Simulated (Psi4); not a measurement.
# UM06-2X/aug-cc-pVDZ run of CH3BCl (SMILES C[B]Cl)

Aim: the vertical doublet–quartet gap of CH3BCl at UM06-2X/aug-cc-pVDZ, from 2 runs. 

The results are computed with Psi4 1.11.

3 further runs of the same task are left out: 3 set aside as unsound or not needed.

**1. The system as given**

CH3BCl: 6 atoms, total charge 0, spin state doublet. SMILES: `C[B]Cl`. The coordinates come from a PBE0-D4/def2-TZVP relaxation.

Bond lengths: C1–B2 1.544 Å, B2–Cl3 1.727 Å, C1–H4 1.099 Å, C1–H5 1.095 Å, C1–H6 1.091 Å. Angles: C1–B2–Cl3 126.1°, B2–C1–H4 106.5°, B2–C1–H5 113.2°, B2–C1–H6 113.0°, H4–C1–H5 107.2°, H4–C1–H6 106.6°, H5–C1–H6 109.9°.

**2. The energy at UM06-2X/aug-cc-pVDZ**

File calc.py:

```python
import psi4

psi4.set_memory('2200 MB')
psi4.set_num_threads(1)
psi4.set_output_file('output.dat', False)

mol = psi4.geometry("""
0 2
C     -0.54783160     0.61453894    -0.59035044
B      0.36906351    -2.00216483     0.31690707
Cl     2.77374001    -2.56190171     2.45248656
H     -2.02862099     1.21263725     0.73831600
H      0.93390265     2.05753380    -0.54745366
H     -1.42107405     0.55822510    -2.45739985
units bohr
symmetry c1
""")

options = {'basis': 'aug-cc-pVDZ', 'reference': 'uks', 'puream': True, 'e_convergence': 1e-09, 'd_convergence': 1e-08, 'scf_type': 'pk', 'dft_radial_points': 99, 'dft_spherical_points': 590, 'maxiter': 100}
psi4.set_options(options)

energy_value = psi4.energy("m06-2x")
print(f'm06-2x energy: {energy_value:.10f} Eh')
for k, v in sorted(psi4.core.scalar_variables().items()):
    print(f'{k:45s} {v:18.10f}')
```

Launch:

```console
$ python calc.py
```

output.dat:

```text
[...]
  Running in c1 symmetry.
[...]
  Nuclear repulsion =   76.029351733043185
[...]
  Multiplicity = 2
[...]
  Nalpha       = 16
  Nbeta        = 15
[...]
    Number of basis functions: 100
[...]
   @UKS iter   1:  -524.66844567175292   -2.68966e-01   6.46236e-03 DIIS/ADIIS
[...]
   @UKS iter  14:  -524.88980748446454   -1.73941e-11   4.12688e-09 DIIS
[...]
   @S^2 Observed:                7.539784406E-01
[...]
    Orbital Energies [Eh]
    ---------------------
    Alpha Occupied:
       1A   -102.674299     2A    -10.542125     3A     -9.820968
       4A     -7.540657     5A     -7.536978     6A     -7.536429
       7A     -7.121840     8A     -0.950928     9A     -0.812327
      10A     -0.558025    11A     -0.494357    12A     -0.486088
      13A     -0.457887    14A     -0.414653    15A     -0.406466
      16A     -0.245292
    Alpha Virtual:
      17A     -0.022443    18A     -0.001365    19A      0.015191
      20A      0.016135    21A      0.018605    22A      0.041041
      23A      0.048554    24A      0.061350    25A      0.090561
[...]
  @UKS Final Energy:  -524.88980748446454
   => Energetics <=
    Nuclear Repulsion Energy =             76.0293517330431854
    One-Electron Energy =                -871.9826674027963236
    Two-Electron Energy =                 289.5061467355441209
    DFT Exchange-Correlation Energy =     -18.4426385502555767
    Empirical Dispersion Energy =           0.0000000000000000
    VV10 Nonlocal Energy =                  0.0000000000000000
    Total Energy =                       -524.8898074844645407
[...]
 Multipole Moments:
 ------------------------------------------------------------------------------------
     Multipole            Electronic (a.u.)      Nuclear  (a.u.)        Total (a.u.)
 ------------------------------------------------------------------------------------
 L = 1.  Multiply by 2.5417464519 to convert [e a0] to [Debye]
 Dipole X            :          3.3040173           -3.5303973           -0.2263800
 Dipole Y            :         -4.5063164            4.9722252            0.4659088
 Dipole Z            :          2.9394312           -3.1260542           -0.1866230
 Magnitude           :                                                    0.5505880
[...]
```

Standard output:

```text
m06-2x energy: -524.8898074845 Eh
CURRENT ENERGY                                   -524.8898074845
CURRENT REFERENCE ENERGY                         -524.8898074845
DD SOLVATION ENERGY                                 0.0000000000
DFT FUNCTIONAL TOTAL ENERGY                      -524.8898074845
DFT TOTAL ENERGY                                 -524.8898074845
DFT VV10 ENERGY                                     0.0000000000
DFT XC ENERGY                                     -18.4426385503
GRID ELECTRONS ALPHA                               15.9999999441
GRID ELECTRONS BETA                                14.9999998454
GRID ELECTRONS TOTAL                               30.9999997895
NUCLEAR REPULSION ENERGY                           76.0293517330
ONE-ELECTRON ENERGY                              -871.9826674028
PCM POLARIZATION ENERGY                             0.0000000000
PE ENERGY                                           0.0000000000
SCF ITERATION ENERGY                             -524.8898074845
SCF ITERATIONS                                     14.0000000000
SCF TOTAL ENERGY                                 -524.8898074845
TWO-ELECTRON ENERGY                               289.5061467355
XC GRID RADIAL POINTS                              99.0000000000
XC GRID SPHERICAL POINTS                          590.0000000000
XC GRID TOTAL POINTS                           337719.0000000000
```

It took 78 s on 1 thread of AMD EPYC 7R43 (Zen 3), shared host; peak memory 1.3 GiB.

**3. The quartet: energy and forces at UM06-2X/aug-cc-pVDZ**

File ch3bcl_ase.py:

```python
import numpy as np
from ase.calculators.psi4 import Psi4
from ase import Atoms

atoms = Atoms(['C', 'B', 'Cl', 'H', 'H', 'H'], positions=[
    [-0.289900, 0.325200, -0.312400],
    [0.195300, -1.059500, 0.167700],
    [1.467800, -1.355700, 1.297800],
    [-1.073500, 0.641700, 0.390700],
    [0.494200, 1.088800, -0.289700],
    [-0.752000, 0.295400, -1.300400],
])
calc = Psi4(atoms=atoms, method='m06-2x', basis='aug-cc-pVDZ', memory='2200MB', num_threads=1, charge=0, multiplicity=4, label='ch3bcl', reference='uks')
calc.psi4.set_options({'puream': True, 'e_convergence': 1e-09, 'd_convergence': 1e-08, 'scf_type': 'pk', 'dft_radial_points': 99, 'dft_spherical_points': 590, 'maxiter': 100})
atoms.calc = calc

forces = atoms.get_forces()
print(f'energy: {atoms.get_potential_energy():.6f} eV')
print('forces / eV A^-1')
print(np.round(forces, 5))
```

Launch:

```console
$ python ch3bcl_ase.py
```

ch3bcl.dat, shortened:

```text
[...]
  Running in c1 symmetry.
[...]
  Nuclear repulsion =   76.029351716677795
[...]
  Multiplicity = 4
[...]
  Nalpha       = 17
  Nbeta        = 14
[...]
    Number of basis functions: 100
[...]
   @UKS iter   1:  -524.31057789994509    8.89015e-02   7.60278e-03 DIIS/ADIIS
[...]
   @UKS iter  20:  -524.65884211465311   -1.25056e-11   6.58813e-09 DIIS
[...]
   @S^2 Observed:                3.757490591E+00
[...]
  @UKS Final Energy:  -524.65884211465311
   => Energetics <=
    Nuclear Repulsion Energy =             76.0293517166777946
    One-Electron Energy =                -870.8762702815124612
    Two-Electron Energy =                 288.6145464495970145
    DFT Exchange-Correlation Energy =     -18.4264699994154455
    Empirical Dispersion Energy =           0.0000000000000000
    VV10 Nonlocal Energy =                  0.0000000000000000
    Total Energy =                       -524.6588421146531118
[...]
 Multipole Moments:
 ------------------------------------------------------------------------------------
     Multipole            Electronic (a.u.)      Nuclear  (a.u.)        Total (a.u.)
 ------------------------------------------------------------------------------------
 L = 1.  Multiply by 2.5417464519 to convert [e a0] to [Debye]
 Dipole X            :          3.7356781           -3.5303973            0.2052807
 Dipole Y            :         -4.3576431            4.9722252            0.6145821
 Dipole Z            :          3.3446497           -3.1260542            0.2185955
 Magnitude           :                                                    0.6838387
[...]
  -Total Gradient:
     Atom            X                  Y                   Z
    ------   -----------------  -----------------  -----------------
       1        0.000270873344    -0.064619994913    -0.018782923801
       2        0.039648663734     0.068936801473     0.037498556464
       3       -0.033183030940    -0.012083591000    -0.027409879488
       4        0.001189809117    -0.002437229574    -0.006782005109
       5       -0.000373619896    -0.006497336933     0.004566586281
       6       -0.007515937139     0.016729555056     0.010942024650
[...]
```

On the terminal:

```text
energy: -14276.694284 eV
forces / eV A^-1
[[-0.01393  3.32289  0.96586]
 [-2.03882 -3.54487 -1.92825]
 [ 1.70634  0.62136  1.40947]
 [-0.06118  0.12533  0.34874]
 [ 0.01921  0.33411 -0.23482]
 [ 0.38649 -0.86027 -0.56266]]
```

It took 2.9 min on 1 thread of AMD EPYC 7R43 (Zen 3), shared host; peak memory 1.3 GiB.

**4. What came out**

At UM06-2X/aug-cc-pVDZ:

```
                                        quantity          value
                           doublet: total energy  -524.88981 Eh
                          doublet: dipole moment         1.40 D
     doublet: HOMO energy (highest over α and β)       -6.67 eV
      doublet: LUMO energy (lowest over α and β)       -1.60 eV
                                   doublet: ⟨S²⟩          0.754
                           quartet: total energy  -524.65884 Eh
                          quartet: dipole moment         1.74 D
     quartet: HOMO energy (highest over α and β)       -4.46 eV
                                   quartet: ⟨S²⟩          3.757
               quartet: largest force on an atom     4.521 eV/Å
vertical energy of the quartet above the doublet       6.285 eV
```

**Reading.** At this shape the quartet lies 6.28 eV (145 kcal/mol) above the doublet.
